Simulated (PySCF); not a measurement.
A mixed set of molecules. Theory: PySCF 2.14.0, density-fitted response routines, TDDFT PBE0/def2-SVPD, vertical, gas phase, core orbitals frozen in the response. Geometries: GFN2-xTB; one conformer of each isolated species. Triplets are in the Tamm–Dancoff approximation.

Question: Rank by computed lowest singlet excitation energy, lowest first.
A. `COC1=CC(C)=C[SiH2]1`
B. `CC#Cc1nsnc1`
C. `[SiH3]N[SiH2]N[SiH3]`
D. `C(C=C=C(C=C)C)=O`
E. `[SiH2](C)O`
F. `O=C=S`
G. `O=CNC1=CCC(F)=C1`
H. `S=C(c1sc(F)cc1)C`

Answer: H (2.15 eV), D (3.73 eV), A (4.04 eV), G (4.61 eV), B (4.75 eV), F (5.76 eV), C (6.06 eV), E (7.21 eV).

```json
{"SMILES": "CC(=S)c1ccc(F)s1", "S1 (eV)": "2.15", "f (S1)": "0.000", "T1 (eV)": "1.76", "LUMO (eV)": "-2.77", "α (au)": "117.7", "S1 mainly": "H→L (99%)"}
{"SMILES": "C=CC(C)=C=CC=O", "S1 (eV)": "3.73", "f (S1)": "0.000", "T1 (eV)": "3.24", "LUMO (eV)": "-1.66", "α (au)": "99.5", "S1 mainly": "H→L (76%)"}
{"SMILES": "COC1=CC(C)=C[SiH2]1", "S1 (eV)": "4.04", "f (S1)": "0.082", "T1 (eV)": "2.57", "LUMO (eV)": "-0.94", "α (au)": "101.8", "S1 mainly": "H→L (98%)"}
{"SMILES": "O=CNC1=CCC(F)=C1", "S1 (eV)": "4.61", "f (S1)": "0.020", "T1 (eV)": "2.90", "LUMO (eV)": "-0.92", "α (au)": "80.1", "S1 mainly": "H→L (98%)"}
{"SMILES": "CC#Cc1cnsn1", "S1 (eV)": "4.75", "f (S1)": "0.000", "T1 (eV)": "3.37", "LUMO (eV)": "-1.78", "α (au)": "93.7", "S1 mainly": "H-1→L (84%)"}
{"SMILES": "O=C=S", "S1 (eV)": "5.76", "f (S1)": "0.000", "T1 (eV)": "4.95", "LUMO (eV)": "-0.93", "α (au)": "33.1", "S1 mainly": "H-1/H→L/L+1 (≥84%)"}
{"SMILES": "[SiH3]N[SiH2]N[SiH3]", "S1 (eV)": "6.06", "f (S1)": "0.000", "T1 (eV)": "5.75", "LUMO (eV)": "-0.07", "α (au)": "94.2", "S1 mainly": "H→L (85%)"}
{"SMILES": "C[SiH2]O", "S1 (eV)": "7.21", "f (S1)": "0.006", "T1 (eV)": "6.90", "LUMO (eV)": "0.25", "α (au)": "43.9", "S1 mainly": "H→L (95%)"}
```

H and L stand for HOMO and LUMO. A slash joins orbitals within 0.01 eV of each other, whose weights are summed (≥ marks a lower bound).

Mean S1 by what the SMILES shows (count): single bonds only 6.63 eV (2); a double or triple bond but no aromatic ring 4.54 eV (4); an aromatic ring 3.45 eV (2).

Cost: 8 timed runs behind this (TDDFT PBE0/def2-SVPD; inputs of 3 to 18 atoms) needed 2.8 to 88 s of wall time each (median 43 s), on one thread of various AMD EPYC, Arm Neoverse and Intel Xeon processors (where recorded). Some hosts were shared, so the times are rough.
